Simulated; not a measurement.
Cost and result for the atomization energy of `FC=C(F)F` (6 atoms, 5 bonds).

```xyz
6

F     1.542   -0.837    0.216
C     0.281   -0.465    0.432
C    -0.308    0.416   -0.356
F     0.250    0.995   -1.387
F    -1.547    0.812   -0.181
H    -0.217   -0.921    1.275
```

Total charge 0; spin multiplicity 1. The geometry is a stationary point of PBE0-D4/def2-TZVP. Program: an electronic-structure code. All runs use 2 threads of a server CPU on a shared host. Times are those of one run each, without the atoms' runs, and a repeat can differ threefold. Electronic energies, without spin–orbit coupling; frozen cores. CCSD(T)/CBS adds CCSD(T) − MP2 in def2-TZVPP to the MP2 limit, and its time is that of the two runs behind it. T1 = 0.013.

CCSD(T)/CBS is a level of theory with its own doubt, some kJ/mol a heavy atom from the limit and from the frozen cores, so smaller differences don't rank the functionals.

```json
{"level": "LDA (SPW92)/def2-TZVPP", "functions": "169", "wall time": "0.7 s", "atomization (kJ/mol)": "3004.0", "difference from CCSD(T)/CBS": "566.0", "per bond": "113.2"}
{"level": "BLYP-D4/def2-TZVPP", "functions": "169", "wall time": "1 s", "atomization (kJ/mol)": "2483.0", "difference from CCSD(T)/CBS": "45.0", "per bond": "9.0"}
{"level": "PBE-D4/def2-TZVPP (with forces)", "functions": "169", "wall time": "1.2 s", "atomization (kJ/mol)": "2591.4", "difference from CCSD(T)/CBS": "153.4", "per bond": "30.7"}
{"level": "BHLYP-D4/def2-TZVPP", "functions": "169", "wall time": "1.5 s", "atomization (kJ/mol)": "2288.8", "difference from CCSD(T)/CBS": "-149.2", "per bond": "-29.8"}
{"level": "CAM-B3LYP-D4/def2-TZVPP", "functions": "169", "wall time": "1.7 s", "atomization (kJ/mol)": "2466.6", "difference from CCSD(T)/CBS": "28.6", "per bond": "5.7"}
{"level": "CCSD(T)/def2-SVP", "functions": "75", "wall time": "2.2 s", "atomization (kJ/mol)": "2317.8", "difference from CCSD(T)/CBS": "-120.2", "per bond": "-24.0"}
{"level": "r2SCAN-D4/def2-TZVPP (with forces)", "functions": "169", "wall time": "2.2 s", "atomization (kJ/mol)": "2469.9", "difference from CCSD(T)/CBS": "31.9", "per bond": "6.4"}
{"level": "B2PLYP/def2-TZVPP", "functions": "169", "wall time": "2.4 s", "atomization (kJ/mol)": "2421.2", "difference from CCSD(T)/CBS": "-16.8", "per bond": "-3.4"}
{"level": "PBE-QIDH/def2-TZVPP", "functions": "169", "wall time": "2.5 s", "atomization (kJ/mol)": "2428.8", "difference from CCSD(T)/CBS": "-9.2", "per bond": "-1.8"}
{"level": "B97M-V/def2-TZVPP", "functions": "169", "wall time": "3.8 s", "atomization (kJ/mol)": "2450.7", "difference from CCSD(T)/CBS": "12.7", "per bond": "2.5"}
{"level": "MP2/def2-QZVPP", "functions": "315", "wall time": "7.5 s", "atomization (kJ/mol)": "2522.6", "difference from CCSD(T)/CBS": "84.6", "per bond": "16.9"}
{"level": "CCSD(T)/def2-TZVPP", "functions": "169", "wall time": "37 s", "atomization (kJ/mol)": "2365.9", "difference from CCSD(T)/CBS": "-72.1", "per bond": "-14.4"}
{"level": "CCSD(T)/CBS(def2)", "functions": "–", "wall time": "45 s", "atomization (kJ/mol)": "2438.0", "difference from CCSD(T)/CBS": "0.0", "per bond": "0.0"}
```

In def2-TZVPP, CCSD(T) changes the Hartree–Fock value by +731.8 kJ/mol (the triples alone add +59.2 kJ/mol) and MP2 changes it by +845.5 kJ/mol; breaking electron pairs costs correlation energy, which Hartree–Fock lacks. From PBE to PBE0 (25 % exact exchange), in def2-TZVPP and without D4, the atomization energy moves by −115.5 kJ/mol: exact exchange takes away binding that semilocal exchange gives to molecules. At CCSD(T), def2-SVP lies −120.2 kJ/mol from the extrapolated value and def2-TZVPP −72.1 kJ/mol: correlation converges slowly with the basis, and small sets miss more of it in the bonded molecule than in its fragments.
